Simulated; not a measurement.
Two isomers of C2H3NO: A = `N=C1CO1`, B = `NC=C=O`.

Calculated with an electronic-structure code (gas phase, PBE0-D4/def2-TZVP geometries, no zero-point term in ΔE). CCSD(T)/CBS adds triple-zeta CCSD(T) − MP2 to the extrapolated MP2 energy (def2 sets, frozen cores). Functionals use def2-TZVPP. B3LYP here is the variant with VWN-RPA as its local correlation; programs differ in this. One conformer a species, not always the lowest.

**Question.** Which is lower in electronic energy at CCSD(T)/CBS, and by how much? (Best estimate.)

**Answer.** The calculation gave: B, by 12.3 kcal/mol.

**Question.** Give E(B) − E(A) in kcal/mol with B2PLYP, PBE0-D4, CCSD(T)/def2-TZVPP, ωB97M-V, PBE-D4, B3LYP-D4, r2SCAN-D4. (Best estimate.)

**Answer.** The program gave: B2PLYP -13.9, PBE0-D4 -11.3, CCSD(T)/def2-TZVPP -12.0, ωB97M-V -12.6, PBE-D4 -11.4, B3LYP-D4 -14.5, r2SCAN-D4 -11.5. None reverses the order clearly.

**Question.** Does the order hold for the free energy at 298.15 K (harmonic terms from PBE0-D4)? (Estimate.)

**Answer.** The program gave: Yes: G(B) − G(A) = -13.5 kcal/mol, for one conformer each.

Largest T1 diagnostic: 0.015.

Leaving LDA and LC-ωPBE aside and taking each functional with its dispersion term where it has one, the values, not all of them listed here, spread over 4.2 kcal/mol, from BLYP-D4 to ωB97X-V. LDA lies +1.1 kcal/mol from PBE without D4. In def2-TZVPP, CCSD(T) changes the Hartree–Fock value by +4.3 kcal/mol (the triples alone add +0.4 kcal/mol) and MP2 changes it by +4.3 kcal/mol.

Wall times of runs on species here (7 atoms): BLYP-D4/def2-TZVPP single point (2 runs), 1.1 to 2 s each; B3LYP-D4/def2-TZVPP single point (2 runs), 1.9 to 3.6 s each; B97M-V/def2-TZVPP single point (2 runs), 4.9 to 7 s each; PBE0-D4/def2-TZVP vibrational analysis (2 runs), 47 s to 1.8 min each. They ran on 2 threads of Arm Neoverse V2 or Intel Xeon Platinum 8259CL. The hosts were shared with other jobs. The program was a development build.
